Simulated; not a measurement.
Reaction: NO (SMILES [N]=O, doublet) → NO+ (parent SMILES [N]=O, singlet) + e-
Each species at its own B3LYP-D3(BJ)/def2-TZVP minimum.

Wanted: adiabatic ionisation energy (0 K, harmonic B3LYP-D3(BJ) zero-point energies), in eV. UHF or UKS for unpaired electrons; spin-orbit terms are left out. CBS(X,Y): correlation extrapolated as X^-3, Hartree-Fock from the larger set (Q,5: extrapolated as (X+1)exp(-9√X)). A bracket is a step between two methods taken in the basis named. Functionals run without relativity, which enters their misses. Double hybrids freeze cores in their MP2 part. 'core' is core correlation in cc-pwCVTZ, 'X2C' scalar relativity in cc-pVTZ-DK, both at CCSD(T). The UHF reference of NO ([N]=O, doublet) is spin-contaminated (<S^2> up to 0.04 over the pure value in the sets run).

Measured: 9.26 eV (CCCBDB table in ASE).

Q: What does PBE/def2-TZVPD give here, and how do the other levels compare?

A: PBE gives 9.52 eV, 0.26 eV above it. Errors of the others: r2SCAN/def2-TZVPD 0.33; B3LYP/def2-TZVPD 0.44; PBE0/def2-TZVPD 0.31; wB97M-V/def2-TZVPD 0.08; B2PLYP/def2-TZVPD 0.12; CCSD(T)/CBS(cc-pVQZ,cc-pV5Z) + core + X2C 0.00; CCSD(T)/CBS(cc-pVQZ,cc-pV5Z) + [CCSDT(Q) - CCSD(T)]/cc-pVQZ + [CCSDTQ - CCSDT(Q)]/cc-pVDZ + core + X2C 0.01 eV. Nearer than PBE: wB97M-V/def2-TZVPD, B2PLYP/def2-TZVPD, CCSD(T)/CBS(cc-pVQZ,cc-pV5Z) + core + X2C, CCSD(T)/CBS(cc-pVQZ,cc-pV5Z) + [CCSDT(Q) - CCSD(T)]/cc-pVQZ + [CCSDTQ - CCSDT(Q)]/cc-pVDZ + core + X2C.
